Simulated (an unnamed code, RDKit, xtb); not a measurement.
# Isomers of C4H9FO, a sample narrowed down

Which of a sample of isomers of C4H9FO is the most stable in the gas at 298.15 K, and what are its properties? The sample is small against all isomers, and the most stable one of this formula need not be in it.

The funnel: GFN2-xTB relaxations, single points with a density functional, relaxations at B3LYP-D3(BJ)/def2-SVP, harmonic vibrations (at GFN2-xTB), and a last energy at a higher level. All values are calculated.

### 1 Drawing up candidates

Isomers were taken from a list of plausible structures; this is a sample, not all of them. That gives 13 candidates.

```
label                SMILES     spin
 c017          CC[C@H](F)OC  singlet
 c046                CCCOCF  singlet
 c131          CC[C@H](O)CF  singlet
 c199                COCCCF  singlet
 c220          C[C@H](CO)CF  singlet
 c338          C[C@H](F)CCO  singlet
 c538  C[C@@H](O)[C@@H](C)F  singlet
 c603          C[C@H](O)CCF  singlet
 c684            COC(C)(C)F  singlet
 c767              CC(C)OCF  singlet
 c828          CC[C@H](F)CO  singlet
 c867          CO[C@H](C)CF  singlet
 c892          COC[C@H](C)F  singlet
```

Candidates are built by distance geometry, with a force field where one applies, in up to four conformers (letters a to d).

### 2 Cheap relaxation of all starts

All 44 starts are relaxed the same way. One of them, c767a (taken from a list of plausible isomers, embedded by distance geometry and MMFF94), in full:

start.xyz

```xyz
15
c767a
C      0.104795     2.738401     1.139659
C     -0.424380     1.632308     0.230684
C     -1.842216     1.949966    -0.209052
C      0.681208     0.297391    -1.410131
F     -0.514466    -0.271228    -1.689876
O      0.465578     1.576364    -0.904787
H      0.132977     3.691097     0.654820
H     -0.476250     2.834643     2.053568
H      1.141544     2.525679     1.434500
H     -0.348950     0.704442     0.813836
H     -1.868334     2.872406    -0.798018
H     -2.207188     1.174899    -0.840146
H     -2.515655     2.009762     0.682583
H      1.258009     0.318067    -2.288072
H      1.194476    -0.357842    -0.603646
```

Command:

```bash
$ xtb start.xyz --gfn 2 --opt
```

The log of the run (excerpt; [...] marks lines left out):

```text
* xtb version 6.7.1
[...]
          :  # basis functions                  33          :
[...]
          :  # electrons                        38          :
[...]
          :  Hamiltonian                  GFN2-xTB          :
[...]
          :  net charge                          0          :
          :  unpaired electrons                  0          :
[...]
   *** convergence criteria satisfied after 10 iterations ***
[...]
   *** GEOMETRY OPTIMIZATION CONVERGED AFTER 19 ITERATIONS ***
[...]
   *** convergence criteria satisfied after 3 iterations ***
[...]
         ::                     SUMMARY                     ::
         :::::::::::::::::::::::::::::::::::::::::::::::::::::
         :: total energy             -21.955678339037 Eh    ::
         :: gradient norm              0.000504655515 Eh/a0 ::
         :: HOMO-LUMO gap             11.744583853595 eV    ::
         ::.................................................::
         :: SCC energy               -22.158444849850 Eh    ::
         :: -> isotropic ES            0.034665683135 Eh    ::
         :: -> anisotropic ES          0.001824870787 Eh    ::
         :: -> anisotropic XC         -0.000686242454 Eh    ::
         :: -> dispersion             -0.007618265298 Eh    ::
         :: repulsion energy           0.202766510813 Eh    ::
         :: add. restraining           0.000000000000 Eh    ::
         :: total charge              -0.000000000000 e     ::
         :::::::::::::::::::::::::::::::::::::::::::::::::::::
[...]
        19        2.0000           -0.4278292             -11.6418 (HOMO)
        20                          0.0037764               0.1028 (LUMO)
[...]
     #   Z          covCN         q      C6AA      α(0)
     1   6          3.754    -0.119    22.828     6.813
     2   6          3.742     0.122    18.657     6.162
     3   6          3.753    -0.118    22.821     6.812
     4   6          3.504     0.249    18.041     6.294
     5   9          0.782    -0.265    11.933     4.080
     6   8          1.702    -0.301    19.014     5.887
     7   1          0.925     0.060     2.198     2.319
     8   1          0.925     0.049     2.328     2.386
     9   1          0.925     0.051     2.306     2.375
    10   1          0.923     0.019     2.753     2.595
    11   1          0.925     0.055     2.261     2.352
    12   1          0.925     0.058     2.219     2.329
    13   1          0.925     0.042     2.426     2.436
    14   1          0.924     0.065     2.141     2.288
[...]
     #   Z sym  total        # sym  WBO       # sym  WBO       # sym  WBO
 ---------------------------------------------------------------------------
     1   6      3.993 --     2      1.006     9      0.986     8      0.985
                             7      0.984
     2   6      3.936 --     1      1.006     3      1.004    10      0.961
                             6      0.934
     3   6      3.993 --     2      1.004    11      0.985    13      0.985
                            12      0.983
     4   6      3.897 --     6      1.059    14      0.958    15      0.953
                             5      0.906
     5   9      0.995 --     4      0.906
     6   8      2.132 --     4      1.059     2      0.934
     7   1      0.996 --     1      0.984
     8   1      0.998 --     1      0.985
     9   1      0.997 --     1      0.986
[...]
molecular dipole:
                 x           y           z       tot (Debye)
 q only:        0.194       0.151       0.770
   full:        0.257      -0.025       0.847       2.250
molecular quadrupole (traceless):
[...]
          | TOTAL ENERGY              -21.955678339037 Eh   |
          | GRADIENT NORM               0.000504655515 Eh/α |
          | HOMO-LUMO GAP              11.744583853595 eV   |
           -------------------------------------------------
[...]
```

### 3 The minima found

44 of the 44 relaxations converged. 44 distinct structures remain, the lowest 22 here:

```
label  start          SMILES after     spin  energy (kcal/mol)
c684a  drawn            COC(C)(C)F  singlet                0.0
c017b  drawn          CC[C@H](F)OC  singlet                2.7
c767a  drawn              CC(C)OCF  singlet                2.7
c017a  drawn          CC[C@H](F)OC  singlet                2.9
c767b  drawn              CC(C)OCF  singlet                3.1
c538a  drawn  C[C@@H](O)[C@@H](C)F  singlet                4.4
c684b  drawn            COC(C)(C)F  singlet                4.4
c603b  drawn          C[C@H](O)CCF  singlet                5.1
c046a  drawn                CCCOCF  singlet                5.3
c046b  drawn                CCCOCF  singlet                5.4
c046c  drawn                CCCOCF  singlet                5.5
c046d  drawn                CCCOCF  singlet                5.5
c538c  drawn  C[C@@H](O)[C@@H](C)F  singlet                5.5
c131b  drawn          CC[C@H](O)CF  singlet                6.2
c603a  drawn          C[C@H](O)CCF  singlet                6.2
c131c  drawn          CC[C@H](O)CF  singlet                6.5
c338c  drawn          C[C@H](F)CCO  singlet                6.5
c338b  drawn          C[C@H](F)CCO  singlet                6.7
c828a  drawn          CC[C@H](F)CO  singlet                6.7
c538b  drawn  C[C@@H](O)[C@@H](C)F  singlet                6.7
c603c  drawn          C[C@H](O)CCF  singlet                6.8
c220b  drawn          C[C@H](CO)CF  singlet                6.9
```

### 4 Screening with a density functional

A choice of the minima (the low ones first, few conformers of a pattern, up to a cap) and the lowest that fell apart get a single point at r2SCAN-D4/def2-SVP on the tight-binding geometry, and one at HF/STO-3G for comparison. The lowest singlets are also tried as triplets at the same geometry (label ending in t). Within 30 kcal/mol but not screened, among others: c046c, c046d, c828a, c538b, c603c, c220b, c603d, c828d, c131a, c338a and 18 more. The first, c684a:

input.yaml

```yaml
crystal:
  periodic: [false, false, false]
  atoms:
    - {symbol: C, position_ang: [-1.606146, -0.244208, 0.979042]}
    - {symbol: C, position_ang: [-0.089117, -0.067812, -0.851909]}
    - {symbol: C, position_ang: [-0.755355, 1.170612, -1.450276]}
    - {symbol: C, position_ang: [1.410688, -0.108193, -1.117312]}
    - {symbol: F, position_ang: [-0.660918, -1.179322, -1.497537]}
    - {symbol: O, position_ang: [-0.270510, -0.226157, 0.509330]}
    - {symbol: H, position_ang: [-2.215381, -0.945880, 0.403728]}
    - {symbol: H, position_ang: [-2.057726, 0.751771, 0.945967]}
    - {symbol: H, position_ang: [-1.547168, -0.579132, 2.012868]}
    - {symbol: H, position_ang: [-0.475266, 2.045539, -0.870979]}
    - {symbol: H, position_ang: [-1.836230, 1.059282, -1.444842]}
    - {symbol: H, position_ang: [-0.427557, 1.295170, -2.477817]}
    - {symbol: H, position_ang: [1.594138, -0.133439, -2.187249]}
    - {symbol: H, position_ang: [1.877696, 0.768647, -0.680723]}
    - {symbol: H, position_ang: [1.827373, -0.999966, -0.657835]}
basis:
  gaussian:
    orbitals: def2-SVP
hamiltonian:
  xc: r2scan
  dispersion: d4
scf:
  lower_state_search: off
```

Command:

```bash
$ dft run input.yaml --threads 2 --pin off --max-ram 4350MiB --events-out events.jsonl --progress --plain --runs-dir runs
```

The log of the run (excerpt; [...] marks lines left out):

```text
Warning: RAYON_NUM_THREADS=2 ignored (pool sized by the plan → 2); use --threads N
Functional definition: r2SCAN
  name "r2SCAN"
[...]
1445 factors; their error is unknown
[...]
mean field -9047.18949585 eV, -332.4780815673 hartree, gradient 3.6e-6 eV, S^2 0.000000; 0 other end points of the search recorded, 0 dependent functions left out
reference -9047.18950600 eV, -332.4780819403 hartree; 25, 25 occupied and 104, 104 virtual orbitals, 1445 factors
Total energy: -9047.26238363 eV, -332.4807601439 hartree
Checks for a lower state left out: stability, starts, cluster_reference, orbital_swaps, neighbouring_geometries, increment
```

Wall time 2.3 s (2 threads of Arm Neoverse V2, shared host); peak memory 0.15 GiB.

Relative energies in kcal/mol, each column from its lowest structure that stays in one piece:

```
 label                SMILES     spin  GFN2-xTB  HF/STO-3G  r2SCAN-D4/def2-SVP
 c684a            COC(C)(C)F  singlet       0.0        0.0                 0.0
 c538a  C[C@@H](O)[C@@H](C)F  singlet       4.4        8.8                 0.4
 c538c  C[C@@H](O)[C@@H](C)F  singlet       5.5       10.2                 2.6
 c017b          CC[C@H](F)OC  singlet       2.7        2.2                 3.9
 c017a          CC[C@H](F)OC  singlet       2.9        2.0                 3.9
 c684b            COC(C)(C)F  singlet       4.4        2.2                 4.5
 c767a              CC(C)OCF  singlet       2.7        4.4                 4.8
 c338c          C[C@H](F)CCO  singlet       6.5       10.8                 5.0
 c767b              CC(C)OCF  singlet       3.1        4.2                 5.2
 c603a          C[C@H](O)CCF  singlet       6.2       10.7                 5.9
 c131b          CC[C@H](O)CF  singlet       6.2       10.7                 6.0
 c338b          C[C@H](F)CCO  singlet       6.7       10.7                 6.2
 c131c          CC[C@H](O)CF  singlet       6.5       11.5                 6.6
 c603b          C[C@H](O)CCF  singlet       5.1       10.6                 6.9
 c046b                CCCOCF  singlet       5.4        5.0                 8.1
 c046a                CCCOCF  singlet       5.3        4.9                 8.5
c538at  C[C@@H](O)[C@@H](C)F  triplet         –          –               174.7
c684at            COC(C)(C)F  triplet         –          –               193.3
```

### 5 Refinement at B3LYP-D3(BJ)/def2-SVP

6 candidates are relaxed at B3LYP-D3(BJ)/def2-SVP (chosen among the lowest in one piece, one conformer a pattern). The first, c684a:

Edit input.yaml of step 4 so:

```diff
@@ -22,5 +22,7 @@
 hamiltonian:
-  xc: r2scan
-  dispersion: d4
+  xc: {name: B3LYP}
+  dispersion: d3bj
 scf:
   lower_state_search: off
+relax:
+  f_tol: 0.006
```

Command:

```bash
$ dft run input.yaml --threads 2 --pin off --max-ram 4350MiB --events-out events.jsonl --progress --plain --runs-dir runs
```

The log of the run (excerpt; [...] marks lines left out):

```text
Warning: RAYON_NUM_THREADS=2 ignored (pool sized by the plan → 2); use --threads N
[...]
Functional definition: B3LYP
  name "B3LYP"
[...]
1444 factors; integrals over basis functions are off by at most 3.1e-4 eV
[...]
mean field -9052.19134190 eV, -332.6618960193 hartree, gradient 6.2e-6 eV, S^2 0.000000; 0 other end points of the search recorded, 0 dependent functions left out
[...]
reference -9052.19157981 eV, -332.6619047621 hartree; 25, 25 occupied and 104, 104 virtual orbitals, 1444 factors
relax step   1: F+E_penalty+E_count = -9052.66418215 eV  Δ(F+E_penalty+E_count) = +0.000e0 eV  max|allowed force component| = 6.503e-1 eV/Å  Δτ_max = 0.0000 Å  (15 SCF iters, accepted)
[...]
relax step   7: F+E_penalty+E_count = -9052.69788207 eV  Δ(F+E_penalty+E_count) = -3.355e-5 eV  max|allowed force component| = 6.876e-3 eV/Å  Δτ_max = 0.0056 Å  (12 SCF iters, accepted)
[...]
Atom 6 at    -2.210820    -0.961537     0.395045 Å, force     0.000240    -0.000157    -0.000164 eV/Å
Atom 7 at    -2.089232     0.741734     0.957244 Å, force    -0.000036     0.000398    -0.000176 eV/Å
Atom 8 at    -1.555820    -0.592344     2.019705 Å, force     0.000157    -0.000021     0.000330 eV/Å
Atom 9 at    -0.413960     2.077568    -0.942337 Å, force     0.000029     0.000283     0.000114 eV/Å
Atom 10 at    -1.851211     1.097445    -1.365266 Å, force    -0.000033    -0.000084     0.000141 eV/Å
Atom 11 at    -0.515190     1.250405    -2.526057 Å, force     0.000251    -0.000081    -0.000180 eV/Å
Atom 12 at     1.628882    -0.098054    -2.181918 Å, force     0.000179     0.000082    -0.000850 eV/Å
Atom 13 at     1.904301     0.752630    -0.627320 Å, force     0.000693     0.000575     0.000178 eV/Å
Atom 14 at     1.815842    -1.031965    -0.662896 Å, force    -0.000122    -0.000459     0.000062 eV/Å
Dipole moment:    -0.084907     0.307472     0.029791 e Å
Checks for a lower state left out: stability, starts, cluster_reference, orbital_swaps, neighbouring_geometries, increment
```

It took 21 s on 2 threads of Arm Neoverse V2, shared host; peak memory 0.3 GiB.

Energy change by step (eV): 0.0000, -0.0288, -0.0326, -0.0332, -0.0333, -0.0337, -0.0337, -0.0337.

After the run. Bond lengths: C2–C3 1.525 Å, C2–C4 1.517 Å, C2–F5 1.405 Å, C1–O6 1.414 Å, C2–O6 1.389 Å, C1–H7 1.102 Å, C1–H8 1.105 Å, C1–H9 1.099 Å, C3–H10 1.100 Å, C3–H11 1.099 Å, C3–H12 1.099 Å, C4–H13 1.099 Å, C4–H14 1.099 Å, C4–H15 1.099 Å. Some angles: C3–C2–C4 113.7°, C3–C2–F5 106.4°, C3–C2–O6 113.9°, C4–C2–F5 107.5°, C4–C2–O6 106.7°, F5–C2–O6 108.4°, C1–O6–C2 117.4°, C2–C3–H10 110.2°, C2–C3–H11 110.9°, C2–C3–H12 109.9°.

### 6 Ranking at B3LYP-D3(BJ)/def2-SVP

```
label     spin  r2SCAN-D4/def2-SVP (kcal/mol)  B3LYP-D3(BJ)/def2-SVP, relaxed (kcal/mol)  time
c538a  singlet                            0.4                                        0.0  20 s
c684a  singlet                            0.0                                        0.1  21 s
c017b  singlet                            3.9                                        3.0  22 s
c338c  singlet                            5.0                                        3.8  29 s
c767a  singlet                            4.8                                        3.8  17 s
c603a  singlet                            5.9                                        4.7  21 s
```

c538a: Bond lengths: C1–C2 1.520 Å, C2–C3 1.528 Å, C3–C4 1.513 Å, C3–F5 1.406 Å, C2–O6 1.412 Å, C1–H7 1.102 Å, C1–H8 1.100 Å, C1–H9 1.100 Å, C2–H10 1.112 Å, O6–H11 0.968 Å, C3–H12 1.105 Å, C4–H13 1.100 Å, C4–H14 1.101 Å, C4–H15 1.100 Å. Some angles: C1–C2–C3 113.1°, C1–C2–O6 107.8°, C3–C2–O6 109.4°, C2–C3–C4 115.6°, C2–C3–F5 106.1°, C4–C3–F5 108.5°, C1–C2–H10 109.2°, C3–C2–H10 106.9°, O6–C2–H10 110.5°, C2–C1–H7 110.5°.

c684a: Bond lengths: C2–C3 1.525 Å, C2–C4 1.517 Å, C2–F5 1.405 Å, C1–O6 1.414 Å, C2–O6 1.389 Å, C1–H7 1.102 Å, C1–H8 1.105 Å, C1–H9 1.099 Å, C3–H10 1.100 Å, C3–H11 1.099 Å, C3–H12 1.099 Å, C4–H13 1.099 Å, C4–H14 1.099 Å, C4–H15 1.099 Å. Some angles: C3–C2–C4 113.7°, C3–C2–F5 106.4°, C3–C2–O6 113.9°, C4–C2–F5 107.5°, C4–C2–O6 106.7°, F5–C2–O6 108.4°, C1–O6–C2 117.4°, C2–C3–H10 110.2°, C2–C3–H11 110.9°, C2–C3–H12 109.9°.

c017b: Bond lengths: C1–C2 1.526 Å, C2–C3 1.514 Å, C3–F5 1.393 Å, C3–O6 1.375 Å, C4–O6 1.414 Å, C1–H7 1.103 Å, C1–H8 1.100 Å, C1–H9 1.101 Å, C2–H10 1.102 Å, C2–H11 1.102 Å, C3–H12 1.111 Å, C4–H13 1.107 Å, C4–H14 1.098 Å, C4–H15 1.103 Å. Some angles: C1–C2–C3 113.0°, C2–C3–F5 109.1°, C2–C3–O6 109.5°, F5–C3–O6 109.9°, C3–O6–C4 115.0°, C1–C2–H10 111.1°, C1–C2–H11 110.9°, C3–C2–H10 107.5°, C3–C2–H11 106.9°, C2–C1–H7 111.4°.

c338c: Bond lengths: C1–C2 1.514 Å, C2–C3 1.523 Å, C3–C4 1.533 Å, C2–F5 1.407 Å, C4–O6 1.413 Å, C1–H7 1.101 Å, C1–H8 1.101 Å, C1–H9 1.100 Å, C2–H10 1.104 Å, C3–H11 1.104 Å, C3–H12 1.103 Å, C4–H13 1.102 Å, C4–H14 1.105 Å, O6–H15 0.966 Å. Some angles: C1–C2–C3 114.6°, C1–C2–F5 108.5°, C3–C2–F5 108.4°, C2–C3–C4 112.2°, C3–C4–O6 112.8°, C1–C2–H10 110.4°, C3–C2–H10 108.7°, F5–C2–H10 105.8°, C2–C1–H7 110.3°, C2–C1–H8 110.4°.

### 7 Harmonic analysis of the finalists

The lowest few in one piece go on as finalists (c603a drops out). In this search the thermal terms come from GFN2-xTB at its own nearest minimum. The first, c538a:

start.xyz

```xyz
15
c538a
C      0.398160     1.982636     1.332793
C     -0.858959     1.626074     0.557080
C     -0.686514     1.753953    -0.956133
C      0.290397     0.786343    -1.587417
F     -1.958134     1.530575    -1.513648
O     -1.891129     2.489707     0.985200
H      0.734116     3.000028     1.076227
H      0.176871     1.962242     2.409678
H      1.215181     1.274178     1.132753
H     -1.127743     0.566998     0.762813
H     -2.637605     2.343918     0.386524
H     -0.423650     2.800374    -1.193439
H      0.243884     0.867804    -2.683252
H      0.049329    -0.250889    -1.306096
H      1.320354     1.006338    -1.269899
```

Command:

```bash
$ xtb start.xyz --gfn 2 --ohess tight
```

The log of the run (excerpt; [...] marks lines left out):

```text
* xtb version 6.7.1
[...]
          :  # basis functions                  33          :
[...]
          :  # electrons                        38          :
[...]
          :  Hamiltonian                  GFN2-xTB          :
[...]
          :  net charge                          0          :
          :  unpaired electrons                  0          :
[...]
   *** convergence criteria satisfied after 10 iterations ***
[...]
   *** GEOMETRY OPTIMIZATION CONVERGED AFTER 13 ITERATIONS ***
[...]
   *** convergence criteria satisfied after 3 iterations ***
[...]
         ::                     SUMMARY                     ::
         :::::::::::::::::::::::::::::::::::::::::::::::::::::
         :: total energy             -21.953036742444 Eh    ::
         :: gradient norm              0.000088893152 Eh/a0 ::
         :: HOMO-LUMO gap             11.296443920461 eV    ::
         ::.................................................::
         :: SCC energy               -22.159665466914 Eh    ::
         :: -> isotropic ES            0.040873080969 Eh    ::
         :: -> anisotropic ES          0.001949510441 Eh    ::
         :: -> anisotropic XC          0.000118665154 Eh    ::
         :: -> dispersion             -0.007694382445 Eh    ::
         :: repulsion energy           0.206628724470 Eh    ::
         :: add. restraining           0.000000000000 Eh    ::
         :: total charge              -0.000000000000 e     ::
         :::::::::::::::::::::::::::::::::::::::::::::::::::::
[...]
        19        2.0000           -0.4131492             -11.2424 (HOMO)
        20                          0.0019875               0.0541 (LUMO)
[...]
molecular dipole:
                 x           y           z       tot (Debye)
 q only:        0.801      -0.219       0.004
   full:        0.784      -0.305      -0.158       2.176
molecular quadrupole (traceless):
[...]
          | TOTAL ENERGY              -21.953036742444 Eh   |
          | TOTAL ENTHALPY            -21.818793923686 Eh   |
          | TOTAL FREE ENERGY         -21.858455853687 Eh   |
          | GRADIENT NORM               0.000088906386 Eh/α |
[...]
```

### 8 Zero-point energy and free-energy terms

As xtb prints them, at 298.15 K, with its own treatment of low modes:

```
label                SMILES     spin  lowest mode (cm⁻¹)  zero-point (kcal/mol)  G − E (kcal/mol)
c538a  C[C@@H](O)[C@@H](C)F  singlet                  76                   78.9              59.4
c684a            COC(C)(C)F  singlet                 118                   78.3              58.8
c017b          CC[C@H](F)OC  singlet                  84                   78.9              59.1
c338c          C[C@H](F)CCO  singlet                  41                   79.2              59.4
c767a              CC(C)OCF  singlet                  43                   79.0              59.3
```

[end of part 1 of 2]
